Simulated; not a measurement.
**One elementary step**

Start structure (CH$_{6}$FSi, doublet), relaxed at PBE0-D4/def2-TZVP:

```xyz
9
angstrom
F -1.0724 -0.3900 1.4513
Si 0.5271 -0.4648 1.4031
C -0.6014 0.5782 -1.7551
H 0.9937 -0.9062 2.7399
H 1.0578 0.8825 1.0926
H 0.9272 -1.4469 0.3694
H -0.1305 1.5482 -1.8228
H -0.2447 -0.2370 -2.3679
H -1.4566 0.4361 -1.1105
```

The step: SiH₃F ([F][SiH3]) + CH₃ → CH₃F ([CH3][F]) + SiH₃; bonds formed: F1–C3; bonds broken: F1–Si2. Program: an electronic-structure code. Basis: def2-TZVPP and def2-QZVPP. Cores are frozen in the correlated methods; orbitals are unrestricted. Extrapolation: Hartree–Fock as exp(−7.88 √X), correlation as X^−2.97. Energies below are by CCSD(T) at an estimated basis limit (MP2 extrapolated from triple and quadruple zeta, plus CCSD(T) − MP2 in triple zeta).

Q: What are the electronic barrier and the energy of the step, from the start structure to the end structure? (To be estimated.)

A: The calculation gives: Barrier 270.2 kJ/mol; step energy 164.7 kJ/mol (uphill); reverse barrier, their difference, 105.4 kJ/mol. Barrier and step energy count from the start structure, the reverse barrier from the end structure.

The saddle point: One imaginary mode of 852i cm⁻¹.
| pair | start (Å) | saddle (Å) | end (Å) |
| --- | --- | --- | --- |
| F1–C3 | 3.38 | 1.65 | 1.38 |
| F1–Si2 | 1.60 | 1.99 | 3.21 |

Zero-point energy (harmonic, PBE0-D4): ZPE is 153.2 kJ/mol at the start and 156.4 kJ/mol at the saddle, so the barrier goes from 270.2 to 273.4 kJ/mol.

T1 diagnostic: at most 0.025. ⟨S²⟩ of the unrestricted Hartree–Fock references: 0.75 to 0.78 (a pure state has 0.75).

Radical steps of this kind take place in plasma deposition and etching.

Labels in which every atom is bracketed show which atoms are joined, not bond orders.

For scale, one of the runs: CCSD(T)/def2-TZVPP, 188 basis functions, launched by `dft run in.yaml --threads 4 --pin off --events-out ev --progress --plain --max-ram 9574MiB`. The run took 120 s on 4 CPU threads of an Intel Xeon (shared host), with 5 GiB of host memory at its peak.
